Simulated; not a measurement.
The input (input.yaml):

```yaml
crystal:
  periodic: [false, false, false]
  atoms:
    - { symbol: Al, position_ang: [0.0, 0.0, 0.0] }
    - { symbol: Cl, position_ang: [0.0, 0.0, 2.58] }
    - { symbol: H, position_ang: [1.351, 0.0, -0.78] }
    - { symbol: H, position_ang: [-1.351, 0.0, -0.78] }
    - { symbol: H, position_ang: [0.0777, -1.7634, 0.5865] }
    - { symbol: H, position_ang: [0.0662, -1.5022, 1.5585] }
basis:
  gaussian: { orbitals: def2-SVP }
hamiltonian:
  xc: b3lyp
relax:
  f_tol: 0.15
  max_steps: 25
  restrain:
    - { distance: [0, 4], at: 1.56, k: 30.0 }
    - { distance: [5, 1], at: 1.37, k: 30.0 }
    - { distance: [0, 1], at: 3.43, k: 30.0 }
    - { distance: [5, 4], at: 1.86, k: 30.0 }
```

Launched with:

```bash
$ dft run input.yaml --threads 1 --pin off --max-ram 2048MiB --backend cpu --events-out ev --progress --plain --runs-dir out
```

Hardware: 1 thread of Arm Neoverse V1, on a shared host.

Task: Roughly how long does this run take, and how much memory?

Result: 10 s, with a peak of 0.11 GiB, for 7 ionic steps.
